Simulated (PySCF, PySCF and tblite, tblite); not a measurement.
# 3-chloropropanoic acid (C₃H₅ClO₂): a path driven as rotation about a bond, and NMR exchange

Aim: the barrier and rate of rotation about a bond in 3-chloropropanoic acid (C₃H₅ClO₂) (`O=C(O)CCCl`), and what it does to NMR lines.

Computed with tblite 0.8.0 (tight binding) and PySCF 2.14.0 (DFT, with response routines of our own); each step states its level. Atoms count from 0 throughout.

## 1. The molecule as given

11 atoms, charge 0, multiplicity 1; geometry from: force field or distance geometry start.

Bonds of the start (Å): C1–C3 1.50, C1–O2 1.35, C3–C4 1.52, C3–H7 1.09, C3–H8 1.10, C4–Cl5 1.78, C4–H10 1.09, C4–H9 1.10, O0–C1 1.22, O2–H6 0.97.

## 2. GFN2-xTB relaxation, start minimum

What the job is given:

```
{"job": {"xc": "GFN2-xTB", "basis": "xTB", "kind": "relax"}, "charge": 0, "multiplicity": 1}
O      1.222400    -1.278000    -0.251900
C      1.092300    -0.145200     0.191800
O      2.181300     0.645000     0.349800
C     -0.166400     0.527700     0.644000
C     -1.345400    -0.418800     0.477100
Cl    -2.853700     0.371000     1.000700
H      2.926300     0.113500     0.020000
H     -0.299600     1.434300     0.062200
H     -0.049700     0.788800     1.709100
H     -1.476200    -0.701200    -0.575600
H     -1.225800    -1.334500     1.055600
```

The run is started by

```sh
OMP_NUM_THREADS=1 python ens_run.py task.json out
```

One launch serves the whole session.

What it wrote:

```text
step      E/eV     max force
  0    -589.42151    1.807
  1    -589.44160    2.025
  2    -589.46643    0.338
  3    -589.47098    0.307
  4    -589.48057    0.183
  5    -589.48264    0.145
  6    -589.48461    0.096
  7    -589.48564    0.065
  8    -589.48612    0.050
  9    -589.48631    0.042
 10    -589.48647    0.041
 11    -589.48660    0.030
 12    -589.48673    0.031
 13    -589.48687    0.038
 14    -589.48703    0.038
 15    -589.48717    0.033
 16    -589.48727    0.028
 17    -589.48734    0.023
 18    -589.48741    0.028
 19    -589.48748    0.034
 20    -589.48756    0.030
 21    -589.48763    0.026
 22    -589.48768    0.024
 23    -589.48772    0.021
 24    -589.48775    0.016
 25    -589.48776    0.009
 26    -589.48776    0.007
 27    -589.48776    0.005
 28    -589.48777    0.004
 29    -589.48777    0.004
 30    -589.48777    0.004
 31    -589.48777    0.002
```

The energy fell by 0.066 eV, and the atoms moved 0.04 Å (root mean square).

## 3. Relaxed scan, rotation

What the job is given:

```
{"job": {"xc": "GFN2-xTB", "basis": "xTB", "coordinate": [["t", [0, 1, 2, 6], 0.5], ["t", [3, 1, 2, 6], 0.5]], "kind": "drive"}, "charge": 0, "multiplicity": 1}
O      1.196844    -1.285979    -0.256989
C      1.111235    -0.175007     0.187927
O      2.166361     0.631254     0.339789
C     -0.163454     0.496608     0.643330
C     -1.359005    -0.424296     0.469380
Cl    -2.846292     0.393474     1.011247
H      2.979399     0.191104     0.044182
H     -0.291606     1.414520     0.065529
H     -0.043116     0.785512     1.689638
H     -1.497198    -0.695097    -0.576776
H     -1.247743    -1.329422     1.065420
```

What it wrote:

```text
point  coordinate     E/eV
  0    -75.600     -589.45541
  1    -61.000     -589.36489
  2    -46.200     -589.23559
  3    -31.200     -589.09415
  4    -15.800     -588.97551
  5     -0.200     -588.91175
  6     15.400     -588.91881
  7     30.700     -588.97940
  8     45.800     -589.06355
  9     60.600     -589.14240
 10     75.400     -589.19638
 11     90.000     -589.21457
```

The highest point is number 5, 12.5 kcal/mol above the first.

## 4. Nudged elastic band, leg 1

Changed since step 3:

```diff
@@ -1,2 +1,2 @@
-{"job": {"xc": "GFN2-xTB", "basis": "xTB", "coordinate": [["t", [0, 1, 2, 6], 0.5], ["t", [3, 1, 2, 6], 0.5]], "kind": "drive"}, "charge": 0, "multiplicity": 1}
+{"job": {"xc": "GFN2-xTB", "basis": "xTB", "kind": "neb"}, "charge": 0, "multiplicity": 1}
 O      1.196844    -1.285979    -0.256989
```

What it wrote:

```text
image   E - E0 / eV
  0       0.0000
  1       0.1022
  2       0.3968
  3       0.5811
  4       0.4656
  5       0.2964
  6       0.2707
```

The highest point is number 3, 13.4 kcal/mol above the first.

## 5. Saddle search, leg 1

What the job is given:

```
{"job": {"xc": "GFN2-xTB", "basis": "xTB", "kind": "saddle"}, "charge": 0, "multiplicity": 1}
O      1.125013    -1.462487    -0.637189
C      1.138088    -0.363888    -0.174799
O      2.304985     0.279007     0.141865
C     -0.095649     0.431588     0.197512
C     -1.354453    -0.401850     0.031780
Cl    -2.786967     0.530310     0.540572
H      2.607941     0.880565    -0.542012
H     -0.142869     1.326242    -0.429744
H      0.017736     0.766494     1.231164
H     -1.503582    -0.688132    -1.008713
H     -1.310242    -1.297850     0.649565
```

What it wrote:

```text
step      E/eV     max force
  0    -588.90667   0.0406
  1    -588.90842   0.1004
  2    -588.90803   0.0303
  3    -588.90869   0.0500
  4    -588.90875   0.0222
  5    -588.90877   0.0077
  6    -588.90878   0.0000
lowest wavenumbers (cm-1): -596.9 55.3 77.0 143.9 265.3 437.7
```

Point group C1; 1 imaginary mode, 597i cm⁻¹, carried by H6, O2. Steps downhill from it reached both ends.

## 6. DFT refinement, start: B3LYP-D3(BJ)/def2-SVP

What the job is given:

```
{"job": {"xc": "B3LYP", "basis": "def2-SVP", "kind": "refine"}, "charge": 0, "multiplicity": 1}
O      1.196844    -1.285979    -0.256989
C      1.111235    -0.175007     0.187927
O      2.166361     0.631254     0.339789
C     -0.163454     0.496608     0.643330
C     -1.359005    -0.424296     0.469380
Cl    -2.846292     0.393474     1.011247
H      2.979399     0.191104     0.044182
H     -0.291606     1.414520     0.065529
H     -0.043116     0.785512     1.689638
H     -1.497198    -0.695097    -0.576776
H     -1.247743    -1.329422     1.065420
```

What it wrote:

```text
step      E/eV     max force
  0    -19801.20496   0.7297
  1    -19801.23150   0.1450
  2    -19801.23206   0.0219
  3    -19801.23207   0.0149
```

Wall time 25 s (1 thread of Arm Neoverse V1, shared host); peak memory 0.56 GiB.

The energy fell by 0.027 eV, and the atoms moved 0.02 Å (root mean square).

DFT refinement, saddle of leg 1: B3LYP-D3(BJ)/def2-SVP:

What the job is given:

```
{"job": {"xc": "B3LYP", "basis": "def2-SVP", "kind": "refine"}, "charge": 0, "multiplicity": 1}
O      1.141152    -1.482982    -0.581116
C      1.145672    -0.368031    -0.159685
O      2.309395     0.311326     0.084782
C     -0.089075     0.414679     0.234077
C     -1.353888    -0.399825     0.024455
Cl    -2.787411     0.566162     0.464495
H      2.561964     0.901137    -0.630327
H     -0.126282     1.337644    -0.350771
H      0.019372     0.701853     1.283130
H     -1.465738    -0.690893    -1.019602
H     -1.355162    -1.291071     0.650563
```

What it wrote:

```text
step      E/eV     max force
  0    -19800.63018   0.6844
  1    -19800.64904   0.2674
  2    -19800.65093   0.0443
  3    -19800.65098   0.0328
  4    -19800.65101   0.0032
```

It took 32 s on 1 thread of Arm Neoverse V1, shared host; peak memory 0.56 GiB.

Gain 0.021 eV; displacement 0.03 Å root mean square.

**DFT refinement, end: B3LYP-D3(BJ)/def2-SVP**

What the job is given:

```
{"job": {"xc": "B3LYP", "basis": "def2-SVP", "kind": "refine"}, "charge": 0, "multiplicity": 1}
O      1.083717    -1.589595    -0.184641
C      1.160657    -0.444983     0.146240
O      2.343272     0.189884     0.188893
C     -0.030604     0.413651     0.549049
C     -1.322466    -0.383418     0.470778
Cl    -2.703277     0.639765     0.946831
H      2.272688     1.110811     0.473102
H     -0.086111     1.279995    -0.116585
H      0.122157     0.777281     1.569410
H     -1.505798    -0.732185    -0.544624
H     -1.297105    -1.236932     1.146881
```

What it wrote:

```text
step      E/eV     max force
  0    -19800.96844   0.7277
  1    -19800.98984   0.1874
  2    -19800.99054   0.0177
  3    -19800.99055   0.0033
```

Run time: 25 s. Hardware: 1 thread of Arm Neoverse V1, shared host; peak memory 0.56 GiB.

The energy fell by 0.022 eV, and the atoms moved 0.01 Å (root mean square).

## 7. Shieldings, start: PBE0/pcSseg-1

What the job is given:

```
{"job": {"kind": "nmr", "xc": "PBE0", "basis": "pcSseg-1", "pop": false}, "charge": 0, "multiplicity": 1}
O      1.204436    -1.275158    -0.275071
C      1.120324    -0.163427     0.185694
O      2.183895     0.643583     0.352737
C     -0.161131     0.496337     0.641727
C     -1.356507    -0.424707     0.472338
Cl    -2.869950     0.394908     1.011285
H      2.963115     0.152419     0.039391
H     -0.297552     1.429153     0.070728
H     -0.043939     0.804176     1.693374
H     -1.492160    -0.715191    -0.577005
H     -1.245106    -1.339422     1.067481
```

What it wrote:

```text
coarse grid: 10160 points
cycle   1  E = -727.2970805667  dE =  8.380e-01  |g| = 9.079e-01  |ddm| = 2.922e+00
cycle   2  E = -726.9752954178  dE =  3.218e-01  |g| = 1.609e+00  |ddm| = 1.729e+00
cycle   3  E = -727.4380003960  dE = -4.627e-01  |g| = 2.711e-01  |ddm| = 1.241e+00
cycle   4  E = -727.4507525264  dE = -1.275e-02  |g| = 7.923e-02  |ddm| = 2.124e-01
cycle   5  E = -727.4517497555  dE = -9.972e-04  |g| = 1.973e-02  |ddm| = 5.208e-02
cycle   6  E = -727.4518339905  dE = -8.424e-05  |g| = 4.348e-03  |ddm| = 1.687e-02
cycle   7  E = -727.4518378186  dE = -3.828e-06  |g| = 1.272e-03  |ddm| = 4.099e-03
final grid: 94648 points
cycle   8  E = -727.5063923960  dE = -1.481e-05  |g| = 1.237e-02  |ddm| = 1.905e-02
cycle   9  E = -727.5063399427  dE =  5.245e-05  |g| = 2.080e-02  |ddm| = 2.124e-02
cycle  10  E = -727.5064196339  dE = -7.969e-05  |g| = 2.531e-03  |ddm| = 1.414e-02
cycle  11  E = -727.5064207537  dE = -1.120e-06  |g| = 5.384e-04  |ddm| = 1.765e-03
cycle  12  E = -727.5064208026  dE = -4.889e-08  |g| = 8.869e-05  |ddm| = 4.299e-04
cycle  13  E = -727.5064208042  dE = -1.628e-09  |g| = 2.640e-05  |ddm| = 9.681e-05
cycle  14  E = -727.5064208043  dE = -1.435e-10  |g| = 6.126e-06  |ddm| = 2.359e-05
converged SCF energy = -727.5064208043

GIAO shielding tensors (ppm)
atom      isotropic    diamagn.    paramagn.     s11        s22        s33       span
  0 O     -108.648     403.061    -511.709   -379.631   -219.029    272.717    652.348
  1 C        8.150     249.674    -241.524    -94.592     43.886     75.156    169.748
  2 O      118.902     390.930    -272.028    -42.935    140.368    259.274    302.209
  3 C      146.857     250.614    -103.757    121.274    137.036    182.261     60.987
  4 C      138.592     244.669    -106.077    109.463    130.459    175.853     66.390
  5 Cl     860.707    1144.745    -284.038    712.206    779.913   1090.002    377.797
  6 H       25.399      29.740      -4.341     19.820     22.580     33.795     13.975
  7 H       28.668      29.710      -1.042     24.351     29.316     32.336      7.985
  8 H       28.662      28.957      -0.295     24.322     29.300     32.365      8.043
  9 H       27.733      28.831      -1.098     21.820     28.000     33.381     11.561
 10 H       27.766      28.356      -0.590     21.892     28.032     33.376     11.484
```

Run time: 9 s. Hardware: 1 thread of Arm Neoverse V1, shared host; peak memory 0.68 GiB.

In short: HOMO -8.43 eV, LUMO -0.13 eV; dipole 2.07 D.

## 8. Shieldings, saddle of leg 1: PBE0/pcSseg-1

What the job is given:

```
{"job": {"kind": "nmr", "xc": "PBE0", "basis": "pcSseg-1", "pop": false}, "charge": 0, "multiplicity": 1}
O      1.155142    -1.491592    -0.548059
C      1.157302    -0.363031    -0.145603
O      2.321567     0.328196     0.088765
C     -0.088354     0.407604     0.237308
C     -1.357613    -0.395364     0.016456
Cl    -2.811039     0.565664     0.484780
H      2.556586     0.878117    -0.671855
H     -0.113470     1.350195    -0.336364
H      0.011971     0.712216     1.292372
H     -1.474911    -0.679748    -1.036891
H     -1.357181    -1.312257     0.619090
```

What it wrote:

```text
coarse grid: 10160 points
cycle   1  E = -727.2589191712  dE =  8.403e-01  |g| = 9.455e-01  |ddm| = 2.906e+00
cycle   2  E = -726.8737623922  dE =  3.852e-01  |g| = 1.729e+00  |ddm| = 1.820e+00
cycle   3  E = -727.4170166422  dE = -5.433e-01  |g| = 2.537e-01  |ddm| = 1.308e+00
cycle   4  E = -727.4280589977  dE = -1.104e-02  |g| = 8.428e-02  |ddm| = 2.189e-01
cycle   5  E = -727.4291818429  dE = -1.123e-03  |g| = 2.008e-02  |ddm| = 5.970e-02
cycle   6  E = -727.4292683590  dE = -8.652e-05  |g| = 4.834e-03  |ddm| = 1.778e-02
cycle   7  E = -727.4292728944  dE = -4.535e-06  |g| = 1.474e-03  |ddm| = 4.345e-03
final grid: 94648 points
cycle   8  E = -727.4847812552  dE = -1.094e-05  |g| = 1.322e-02  |ddm| = 1.946e-02
cycle   9  E = -727.4847102820  dE =  7.097e-05  |g| = 2.353e-02  |ddm| = 2.328e-02
cycle  10  E = -727.4848126076  dE = -1.023e-04  |g| = 2.534e-03  |ddm| = 1.547e-02
cycle  11  E = -727.4848137663  dE = -1.159e-06  |g| = 4.810e-04  |ddm| = 1.903e-03
cycle  12  E = -727.4848138056  dE = -3.931e-08  |g| = 7.934e-05  |ddm| = 4.318e-04
cycle  13  E = -727.4848138069  dE = -1.262e-09  |g| = 2.348e-05  |ddm| = 9.416e-05
cycle  14  E = -727.4848138070  dE = -1.152e-10  |g| = 5.674e-06  |ddm| = 2.127e-05
converged SCF energy = -727.4848138070

GIAO shielding tensors (ppm)
atom      isotropic    diamagn.    paramagn.     s11        s22        s33       span
  0 O     -212.703     401.682    -614.385   -590.309   -331.926    284.125    874.434
  1 C        3.744     248.426    -244.682   -110.080     55.191     66.119    176.199
  2 O      168.407     392.094    -223.687     65.639    186.058    253.525    187.886
  3 C      140.888     251.605    -110.716    113.481    127.482    181.701     68.220
  4 C      138.830     245.176    -106.346    110.524    130.735    175.232     64.707
  5 Cl     859.918    1145.139    -285.222    710.154    779.701   1089.898    379.744
  6 H       28.294      30.451      -2.157     22.732     24.247     37.903     15.171
  7 H       28.852      30.489      -1.637     24.847     29.366     32.343      7.496
  8 H       28.428      29.579      -1.151     24.439     28.973     31.871      7.432
  9 H       27.829      28.877      -1.048     22.131     27.916     33.440     11.309
 10 H       27.709      28.634      -0.925     21.974     27.784     33.370     11.396
```

Wall time 13 s (1 thread of Arm Neoverse V1, shared host); peak memory 0.68 GiB.

This run: HOMO -8.45 eV, LUMO -0.72 eV; dipole 2.44 D.

Orbitals, density, ELF and potential are computed afterwards from the orbital file.

Frontier orbitals at PBE0/pcSseg-1, with the share of their density that lies nearest to each atom:

```
orbital  energy (eV)                    lies on
   HOMO        -8.45  O0 44 %; Cl5 30 %; O2 8 %
   LUMO        -0.72   C1 45 %; O0 30 %; H6 7 %
```

ELF in a plane through or near 6 of the atoms.

Values, 10 rows by 14 columns:
```
0.00 0.00 0.00 0.00 0.00 0.00 0.00 0.00 0.00 0.00 0.00 0.00 0.00 0.00
0.00 0.00 0.00 0.00 0.00 0.00 0.00 0.00 0.00 0.00 0.00 0.00 0.00 0.00
0.00 0.00 0.00 0.00 0.00 0.00 0.03 0.03 0.01 0.27 0.52 0.22 0.01 0.00
0.00 0.00 0.00 0.05 0.21 0.02 0.35 0.49 0.03 0.68 0.86 0.75 0.18 0.01
0.00 0.00 0.05 0.57 0.82 0.18 0.47 0.21 0.48 0.61 0.61 0.62 0.60 0.07
0.00 0.00 0.12 0.71 0.77 0.32 0.84 0.59 0.25 0.17 0.39 0.71 0.42 0.01
0.00 0.00 0.02 0.16 0.08 0.77 0.73 0.06 0.47 0.72 0.07 0.02 0.01 0.00
0.00 0.00 0.00 0.01 0.70 0.91 0.91 0.56 0.02 0.09 0.01 0.00 0.00 0.00
0.00 0.00 0.00 0.00 0.15 0.36 0.33 0.08 0.00 0.00 0.00 0.00 0.00 0.00
0.00 0.00 0.00 0.00 0.00 0.00 0.00 0.00 0.00 0.00 0.00 0.00 0.00 0.00
```
The map spans 10.7 Å across and 8.5 Å up, centred on the molecule. Atoms in the plane (x, y in Å): O0 (-1.0, -1.7), C1 (-1.1, -0.5), O2 (-2.3, 0.2), C3 (0.1, 0.5), C4 (1.4, -0.3), Cl5 (2.8, 0.9).

On the surface of density 0.002 e/bohr³ the electrostatic potential runs from -1.38 V near O0 to 2.88 V near H6.

## 9. Shieldings, end: PBE0/pcSseg-1

What the job is given:

```
{"job": {"kind": "nmr", "xc": "PBE0", "basis": "pcSseg-1", "pop": false}, "charge": 0, "multiplicity": 1}
O      1.092226    -1.593598    -0.185935
C      1.168605    -0.443107     0.146305
O      2.363686     0.186006     0.185093
C     -0.028639     0.407530     0.547619
C     -1.324491    -0.380946     0.471589
Cl    -2.723982     0.650060     0.951794
H      2.258916     1.105023     0.470591
H     -0.082386     1.292993    -0.109445
H      0.124533     0.790585     1.571564
H     -1.509743    -0.742622    -0.547169
H     -1.301594    -1.247649     1.143329
```

What it wrote:

```text
coarse grid: 10160 points
cycle   1  E = -727.2730721341  dE =  8.546e-01  |g| = 9.387e-01  |ddm| = 2.909e+00
cycle   2  E = -726.8610609622  dE =  4.120e-01  |g| = 1.758e+00  |ddm| = 1.970e+00
cycle   3  E = -727.4283894208  dE = -5.673e-01  |g| = 2.668e-01  |ddm| = 1.461e+00
cycle   4  E = -727.4404136648  dE = -1.202e-02  |g| = 9.128e-02  |ddm| = 2.229e-01
cycle   5  E = -727.4417325361  dE = -1.319e-03  |g| = 2.243e-02  |ddm| = 6.205e-02
cycle   6  E = -727.4418430502  dE = -1.105e-04  |g| = 4.806e-03  |ddm| = 1.937e-02
cycle   7  E = -727.4418475049  dE = -4.455e-06  |g| = 1.498e-03  |ddm| = 4.452e-03
final grid: 94648 points
cycle   8  E = -727.4969268913  dE = -1.462e-05  |g| = 1.241e-02  |ddm| = 1.910e-02
cycle   9  E = -727.4968701650  dE =  5.673e-05  |g| = 2.132e-02  |ddm| = 2.230e-02
cycle  10  E = -727.4969547440  dE = -8.458e-05  |g| = 2.302e-03  |ddm| = 1.469e-02
cycle  11  E = -727.4969556902  dE = -9.462e-07  |g| = 5.517e-04  |ddm| = 1.750e-03
cycle  12  E = -727.4969557421  dE = -5.188e-08  |g| = 9.404e-05  |ddm| = 4.459e-04
cycle  13  E = -727.4969557438  dE = -1.707e-09  |g| = 3.127e-05  |ddm| = 9.716e-05
cycle  14  E = -727.4969557440  dE = -1.991e-10  |g| = 7.434e-06  |ddm| = 2.983e-05
converged SCF energy = -727.4969557440

GIAO shielding tensors (ppm)
atom      isotropic    diamagn.    paramagn.     s11        s22        s33       span
  0 O     -125.995     401.401    -527.397   -467.112   -215.917    305.043    772.155
  1 C       13.290     249.017    -235.727    -90.007     56.572     73.306    163.314
  2 O      115.155     391.071    -275.916    -65.680    173.650    237.496    303.175
  3 C      144.489     254.935    -110.445    113.043    137.037    183.389     70.346
  4 C      138.641     244.343    -105.702    109.559    130.509    175.855     66.296
  5 Cl     861.691    1145.184    -283.493    714.598    780.666   1089.808    375.210
  6 H       25.706      31.894      -6.188     21.286     25.379     30.453      9.167
  7 H       28.977      31.676      -2.699     24.955     29.627     32.350      7.395
  8 H       28.974      30.660      -1.686     24.957     29.621     32.343      7.386
  9 H       27.701      28.903      -1.202     21.874     27.850     33.378     11.504
 10 H       27.699      28.435      -0.736     21.869     27.847     33.380     11.511
```

Wall time 8.9 s (1 thread of Arm Neoverse V1, shared host); peak memory 0.68 GiB.

In short: HOMO -8.37 eV, LUMO -0.14 eV; dipole 2.98 D.

(Continued in part 2 of 2.)
